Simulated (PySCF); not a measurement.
Molfile (atoms numbered from 1):
```
C4H7NO
     RDKit          3D

 13 12  0  0  0  0  0  0  0  0999 V2000
   -0.9351    1.3640    0.8360 C   0  0  0  0  0  0  0  0  0  0  0  0
   -0.3634    0.3446    0.2030 C   0  0  0  0  0  0  0  0  0  0  0  0
   -1.1275   -0.7086   -0.5263 C   0  0  0  0  0  0  0  0  0  0  0  0
    1.0359    0.2357    0.2102 N   0  0  0  0  0  0  0  0  0  0  0  0
    1.8200   -0.7096   -0.3624 C   0  0  0  0  0  0  0  0  0  0  0  0
    1.4726   -1.6635   -1.0073 O   0  0  0  0  0  0  0  0  0  0  0  0
   -0.3606    2.1121    1.3556 H   0  0  0  0  0  0  0  0  0  0  0  0
   -2.0017    1.4805    0.8527 H   0  0  0  0  0  0  0  0  0  0  0  0
   -0.9106   -1.6899   -0.1093 H   0  0  0  0  0  0  0  0  0  0  0  0
   -0.8322   -0.7325   -1.5733 H   0  0  0  0  0  0  0  0  0  0  0  0
   -2.1935   -0.5126   -0.4554 H   0  0  0  0  0  0  0  0  0  0  0  0
    1.5028    0.9748    0.7176 H   0  0  0  0  0  0  0  0  0  0  0  0
    2.8887   -0.4947   -0.1588 H   0  0  0  0  0  0  0  0  0  0  0  0
  1  2  2  0
  2  3  1  0
  2  4  1  0
  4  5  1  0
  5  6  2  0
  1  7  1  0
  1  8  1  0
  3  9  1  0
  3 10  1  0
  3 11  1  0
  4 12  1  0
  5 13  1  0
M  END
```

Geometry: GFN2-xTB; GIAO shifts from PySCF 2.14.0 with density-fitted response routines, gas phase, non-relativistic, averaged over equivalent atoms.

At KT2/pcSseg-1 (137 basis functions, 30 s wall time on 1 thread of an Intel Xeon, shared host):
```csv
atoms,δ (ppm)
C5,147.2
C2,141.2
C1,87.2
C3,24.3
N4,171.5
O6,410.1
H13,8.05
H12,5.69
H7,4.04
H8,3.93
H9/H10/H11,2.49
```

Scale: TMS for 13C (σref 185.60) and 1H (σref 31.62); 15N (σref 266.52) vs NH3; 17O (σref 332.32) against H2O (reference shieldings calculated alike).

**Question.** Estimate the result of repeating the calculation with wB97X-D/6-311+G(2d,p).

**Answer.** 
| atoms | δ at wB97X-D/6-311+G(2d,p) | change |
| --- | --- | --- |
| C5 | 159.8 | +12.6 |
| C2 | 152.2 | +11.0 |
| C1 | 93.3 | +6.1 |
| C3 | 23.4 | -0.9 |
| N4 | 161.3 | -10.2 |
| O6 | 409.0 | -1.1 |
| H13 | 8.43 | +0.38 |
| H12 | 6.39 | +0.70 |
| H7 | 4.14 | +0.10 |
| H8 | 4.05 | +0.12 |
| H9/H10/H11 | 2.46 | -0.03 |

Referencing at the same level of theory: TMS for 13C (σ = 189.11 ppm) and 1H (σ = 32.11 ppm); 15N (σ = 262.72 ppm) vs NH3; 17O (σ = 327.93 ppm) against H2O.

The largest change is at C5 (amide carbonyl carbon). Cost: 204 basis functions, 47 s wall time on 1 thread of an Intel Xeon, shared host. The order of the carbon signals is the same at both levels.

Hydrogen bonding in solution deshields acid and N–H amide carbonyl carbons by as much as 10 ppm beyond these values. Unscaled 17O shifts of doubly bonded oxygen tend to come out too high, by tens of ppm or more. Experimental scales use liquid or dissolved standards, which lie at an offset from isolated NH3 (liquid NH3: subtract about 20 ppm) and H2O (liquid H2O: subtract about 36 ppm). Unscaled 15N shifts of sp2 nitrogen come out 20 to 40 ppm too high even then.
